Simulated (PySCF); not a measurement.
C₃H₄ClF.
SMILES: `C/C(F)=C\Cl`

Computed, not measured: MP2 and CCSD/aug-cc-pVDZ in PySCF, restricted Hartree–Fock reference, frozen core, non-relativistic, gas phase, PBE0-D3(BJ)/def2-SVP geometry.

E(HF) = -674.87318 Eh.

Question: How large is the problem?

Answer: 155 basis functions and 48 electrons; 9 orbitals frozen, which leaves o = 15 correlated occupied and v = 131 virtual orbitals. That is o·v = 1965 singles and o·v(o·v + 1)/2 = 1931595 distinct closed-shell doubles amplitudes before symmetry; the costliest CCSD step grows as o²v⁴ = 6.6 × 10^10.

Question: What are the MP2 and CCSD correlation energies?

Answer: MP2 -0.7696 Eh and CCSD -0.8114 Eh, which gives totals of -675.64276 and -675.68454 Eh. That is 0.736 eV for each correlated electron at CCSD (2130 kJ/mol in all, 0.120 % of the total energy); MP2 gives 94.9 % of the CCSD value.

Question: What is the T1 diagnostic?

Answer: 0.0118, below the customary warning level of 0.02. It is the norm of the spatial-orbital singles amplitudes over the root of the number of correlated electrons, so the norm is 0.065.

Question: How does correlation change the dipole moment?

Answer: HF gives 1.00 D and CCSD (unrelaxed density) 0.84 D, a change of -0.16 D.

Connected triples and the basis-set limit are missing.

Run time: the PySCF run behind this (9 atoms in its input) took 5.8 min of wall time on one thread of Arm Neoverse V1, with a peak memory of 2.9 GiB. The host was shared, so the time is rough.
